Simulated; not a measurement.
Enthalpy of formation at 298 K of unsaturated hydrocarbons, in kcal/mol, species as SMILES. Conventions: non-relativistic; 6-31G* and kin with 6d, 5d where marked; open shells spin-unrestricted; no spin-orbit coupling. Ab initio and DFT rows: single points at B3LYP-D3(BJ) geometries, with unscaled harmonic terms from B3LYP/6-31G* at its own minima, enthalpies of formation by atomisation with measured atoms. The Hartree-Fock reference of C#CC#C, C=C/C=C\C is unstable towards a lower, spin-broken solution.

Measured values: Active Thermochemical Tables 1.112 (ions: stationary electron), as tabulated in the package chemicals; CRC Handbook, as tabulated in the package chemicals; they hold spin-orbit and core effects, anharmonicity and other conformers. For C1=CCC1 (enthalpy of formation at 298 K) the tabulated value and RI-MP2/CBS(cc-pVTZ,cc-pVQZ)+[CCSD(T)-MP2]/cc-pVTZ part by 3.5 kcal/mol: another conformer or state, missing terms or a fault of the table's entry are possible. For CC#CC (enthalpy of formation at 298 K) the tabulated value and RI-MP2/CBS(cc-pVTZ,cc-pVQZ)+[CCSD(T)-MP2]/cc-pVTZ part by 3.4 kcal/mol: another conformer or state, missing terms or a fault of the table's entry are possible.

The rows were drawn at random among computed neutral closed-shell members with both values; the withheld row is one of them. Species whose geometry shows other bonds than their SMILES are left out. No case is left out for the size of its miss. Left out are saddle points of the reference geometry, anions that the best level run finds unbound, excited spin states, species near biochemistry, 298 K rows of species without real B3LYP wavenumbers, cases with under five habitual levels, runs that failed or that the program found above a lower state of the same kind, table entries that another table contradicts, and a share of species set aside by lot. Sets whose x spans too little, or whose line has r² under 0.6, are not shown. A multiple bond counts once.

```csv
species,bonds (x),HF/6-31G*,measured,second minus first (y)
C(/C)=C\C,11,277.0,-2.7,-279.7
C#CC#C,5,320.2,110.0,-210.2
C1CCC=1 [cyclobutene],10,295.7,37.5,-258.2
C=C/C=C\C,12,347.3,19.5,-327.8
"C=C=C [propa-1,2-diene]",6,231.5,45.4,-186.1
```

Task: Fit the last column to a straight line in the number of bonds, and use it to estimate the measured value for CC#CC [but-2-yne], which has 9 bonds and 289.7 kcal/mol at HF/6-31G*.

Result: Means: x 8.800, y -252.400. Sums about the means: Sxx 38.8, Sxy -654.3. Slope b = Sxy/Sxx = -16.86, intercept a = mean y - b·mean x = -104.03; the rows scatter about the line by 17.93 (root mean square), r² = 0.87. A constant correction, the mean of y, would give 37.3 kcal/mol. Correction a + b·9 = -255.77 kcal/mol. Prediction for CC#CC [but-2-yne]: 33.9 kcal/mol. The measured value is 34.8 kcal/mol, so the fit misses by -0.9 kcal/mol, against +254.9 kcal/mol without it. The fit is meant for species like these alone.
